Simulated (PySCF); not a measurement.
C4H8O.
Bonds: C1–C2, C2–C3, C2–C4, C4–O5 (double). Hydrogens: H6, H7, H8 on C1; H9 on C2; H10, H11, H12 on C3; H13 on C4.

Method used: core-valence-separated Tamm–Dancoff BHandHLYP/aug-pcX-1 (pcseg-1 on H) in PySCF, non-relativistic, gas phase, PBE0-D3(BJ)/def2-SVP geometry.

Computed carbon K-edge spectrum, Gaussian lines of 0.5 eV full width, highest printed point 100; it ends one width below the last computed root. BHandHLYP without relativity tends to put these K edges a few eV too low, so spacings mean more than positions.

```json
{"photon energy (eV)": "282.5", "absorption": "1"}
{"photon energy (eV)": "282.6", "absorption": "3"}
{"photon energy (eV)": "282.7", "absorption": "8"}
{"photon energy (eV)": "282.8", "absorption": "18"}
{"photon energy (eV)": "282.9", "absorption": "34"}
{"photon energy (eV)": "283.0", "absorption": "50"}
{"photon energy (eV)": "283.1", "absorption": "58"}
{"photon energy (eV)": "283.2", "absorption": "55"}
{"photon energy (eV)": "283.3", "absorption": "41"}
{"photon energy (eV)": "283.4", "absorption": "25"}
{"photon energy (eV)": "283.5", "absorption": "12"}
{"photon energy (eV)": "283.6", "absorption": "5"}
{"photon energy (eV)": "283.7", "absorption": "1"}
{"photon energy (eV)": "283.8", "absorption": "0"}
{"photon energy (eV)": "283.9", "absorption": "0"}
{"photon energy (eV)": "284.0", "absorption": "0"}
{"photon energy (eV)": "284.1", "absorption": "0"}
{"photon energy (eV)": "284.2", "absorption": "0"}
{"photon energy (eV)": "284.3", "absorption": "0"}
{"photon energy (eV)": "284.4", "absorption": "0"}
{"photon energy (eV)": "284.5", "absorption": "0"}
{"photon energy (eV)": "284.6", "absorption": "0"}
{"photon energy (eV)": "284.7", "absorption": "0"}
{"photon energy (eV)": "284.8", "absorption": "0"}
{"photon energy (eV)": "284.9", "absorption": "0"}
{"photon energy (eV)": "285.0", "absorption": "0"}
{"photon energy (eV)": "285.1", "absorption": "0"}
{"photon energy (eV)": "285.2", "absorption": "1"}
{"photon energy (eV)": "285.3", "absorption": "3"}
{"photon energy (eV)": "285.4", "absorption": "6"}
{"photon energy (eV)": "285.5", "absorption": "12"}
{"photon energy (eV)": "285.6", "absorption": "20"}
{"photon energy (eV)": "285.7", "absorption": "28"}
{"photon energy (eV)": "285.8", "absorption": "34"}
{"photon energy (eV)": "285.9", "absorption": "41"}
{"photon energy (eV)": "286.0", "absorption": "53"}
{"photon energy (eV)": "286.1", "absorption": "72"}
{"photon energy (eV)": "286.2", "absorption": "91"}
{"photon energy (eV)": "286.3", "absorption": "100"}
{"photon energy (eV)": "286.4", "absorption": "91"}
{"photon energy (eV)": "286.5", "absorption": "68"}
{"photon energy (eV)": "286.6", "absorption": "42"}
{"photon energy (eV)": "286.7", "absorption": "21"}
{"photon energy (eV)": "286.8", "absorption": "10"}
{"photon energy (eV)": "286.9", "absorption": "5"}
{"photon energy (eV)": "287.0", "absorption": "6"}
{"photon energy (eV)": "287.1", "absorption": "9"}
```

Problem. Where are the maxima, and which lines make them up?

Solution. 2 maxima:
- 283.1 eV: C4 (aldehyde carbon), 283.12 eV, f = 0.080, 1s→π*, 100 % of the height at the exact maximum
- 286.3 eV: C1/C3 + C2 (methyl carbon and sp3 carbon next to a carbonyl), 286.25 eV, f = 0.075, sum of 2, 54 % of the height at the exact maximum; C1/C3 (methyl carbon), 286.38 eV, f = 0.062, sum of 2, 43 % of the height at the exact maximum

Further lines of some strength in the range: C1/C3, 285.77 eV, f = 0.037, sum of 2.

Roots within 0.03 eV on the same or equivalent atoms count as one line; shares under 12 % aren't listed.

Vibrational structure and lifetime widths aren't in the curve. The ionisation threshold wasn't computed; near and above it a finite basis only mimics Rydberg series and continuum.

Rough CPU time on one thread of a shared machine: about 30 s.

The values belong to the conformer `[CH3:1][CH:2]([CH3:3])[CH:4]=[O:5]`: C1–C2–C4–O5 120°.

The PySCF run behind this (13 atoms in its input) needed 32 s (wall time) on one thread (processor not recorded).
